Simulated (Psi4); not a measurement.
H3Si, charge +1, singlet, geometry from GFN2-xTB (a state made from the parent by changing its charge).

The Psi4 input:
```
memory 2 GB

molecule mol {
1 1
  Si   -0.000000    0.000000    0.000000
  H    -0.624654    1.325013   -0.001751
  H     1.458967   -0.122009   -0.048824
  H    -0.834313   -1.203004    0.050575
}

set basis cc-pvdz
set reference uks

energy('b3lyp')
print_variables()
```

Task: What does this run give for the number of basis functions, total energy, nuclear repulsion energy?

Result: 
The number of basis functions is 33, the total energy is -290.948220 Ha and the nuclear repulsion energy comes out as 15.7980 Eh.
